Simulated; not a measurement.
in.yaml

```yaml
crystal:
  periodic: [false, false, false]
  atoms:
    - {symbol: B, position_ang: [0.050000, 0.300000, -1.578475]}
    - {symbol: B, position_ang: [0.000000, 0.000000, -1.878475]}
    - {symbol: H, position_ang: [0.000000, 0.000000, 2.234237]}
basis:
  gaussian: {orbitals: def2-SVPD}
magnetization: {spin_polarized: true, initial_magnetization: 1}
correlation: {method: ccsdt, electrons: valence}
accuracy: high
```

```sh
$ dft run in.yaml --threads 1 --pin off --events-out ev --progress --plain --max-ram 2393MiB
```

Question: How does this run end?

Answer: Converged. The input was made wrong on purpose (atoms on top of each other), so the run isn't a sound calculation of what was asked.
```
814 factors; integrals over basis functions are off by at most 2.9e-9 eV
mean field evaluation 1: about -1187.7392 eV, gradient 2.0e1 eV
mean field evaluation 2: about -1187.7733 eV, gradient 2.0e1 eV
mean field evaluation 4: about -1201.1036 eV, gradient 6.1e0 eV
mean field evaluation 8: about -1201.6847 eV, gradient 8.3e-2 eV
mean field evaluation 16: about -1187.7391 eV, gradient 2.0e1 eV
mean field evaluation 32: about -1190.0447 eV, gradient 7.3e-1 eV
mean field evaluation 64: about -1193.5657 eV, gradient 8.7e-3 eV
mean field evaluation 96: about -1193.3497 eV, gradient 1.0e-3 eV
mean field evaluation 128: about -1190.0568 eV, gradient 1.3e-2 eV
mean field evaluation 160: about -1191.2901 eV, gradient 1.8e0 eV
...
cycle  12  -3.03639415 eV  change   -1.7e-7 eV  update   3.9e-7
cycle  13  -3.03639435 eV  change   -2.0e-7 eV  update   1.2e-7
cycle  14  -3.03639440 eV  change   -5.4e-8 eV  update   4.4e-8
cycle  15  -3.03639440 eV  change    8.3e-9 eV  update   2.0e-8
cycle  16  -3.03639439 eV  change    3.8e-9 eV  update   1.0e-8
cycle  17  -3.03639440 eV  change   -1.1e-8 eV  update   9.1e-9
cycle  18  -3.03639441 eV  change   -3.0e-9 eV  update   3.6e-9
cycle  19  -3.03639441 eV  change   -1.4e-9 eV  update   2.3e-9
cycle  20  -3.03639441 eV  change  -1.5e-12 eV  update   1.3e-9
cycle  21  -3.03639441 eV  change   3.2e-10 eV  update  5.9e-10
Total energy: -1204.72125351 eV, -44.2726894773 hartree
```

Time and hardware: the CCSDT/def2-SVPD run behind this (3 atoms in its input) took 13 s of wall time on one thread of Arm Neoverse V1. The host was shared, so the time is rough. The program was a development build.
